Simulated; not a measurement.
Born–Oppenheimer molecular dynamics of C₂H₄NO (8 atoms, charge -1, multiplicity 1). It starts from a relaxed structure.

Computed with an electronic-structure code, RKS PBE-D4/def2-SVP.

```json
{
  "ensemble": "NVT, Nosé–Hoover chain",
  "time step": "0.5 fs",
  "steps asked": "150",
  "set temperature": "200 K",
  "thermostat": "time constant 300 fs, chain length 1",
  "seed": "177166"
}
```

First frame:

```xyz
8
Properties=species:S:1:pos:R:3
C -0.037 0.931 -0.238
C 0.392 -0.481 0.199
N 1.489 -0.940 0.535
O -0.895 -1.277 0.134
H -0.486 0.935 -1.261
H -0.821 1.357 0.434
H 0.847 1.599 -0.230
H -0.490 -2.123 0.426
```

Task: What does the run give?

Result: All steps were run.

- steps done: 150
- time covered: 75 fs
- mean temperature over the second half: 94 K
- spread of the potential energy over the second half: 2.2 meV per atom
- mean potential energy of the second half above the start: 10.5 meV per atom

The conserved energy stayed within 0.059 meV per atom of its start (net change 0.037 meV per atom), so the integration is sound. The mean temperature of the second half is 53 % below the set value. A run of 0.075 ps of so small a system gives no equilibrium averages. Limits of this set-up: an anion without diffuse functions, the dipole of an ion depends on the origin.

Task: What happens to the structure?

Result: The same pairs are bonded in the first frame and the last. Pairs count as bonded within 1.25 times the sum of covalent radii (0.12 Å more for H–H). The details hang on the random start.

Task: How do temperature and energy run in time?

Result: 
```tsv
time (fs)	T (K)	potential energy less start (eV)	conserved less start (meV/atom)
0.0	200	0.000	0.00
3.5	129	0.055	0.04
7.0	51	0.116	0.05
10.5	67	0.104	0.03
14.0	102	0.076	0.04
17.5	122	0.061	0.02
21.0	87	0.088	0.04
24.5	78	0.096	0.05
28.0	118	0.064	0.01
31.5	120	0.063	0.04
35.0	112	0.069	0.02
38.5	70	0.102	0.03
42.0	47	0.119	0.05
45.5	110	0.070	0.02
49.0	138	0.049	0.03
52.5	116	0.067	0.04
56.0	98	0.081	0.03
59.5	93	0.085	0.04
63.0	105	0.076	0.03
66.5	85	0.092	0.03
70.0	76	0.098	0.04
73.5	95	0.084	0.02
```

The run took 99 s on 1 thread of Intel(R) Xeon(R) Platinum 8559C (Emerald Rapids), with other jobs on the host, peak memory 0.24 GiB.
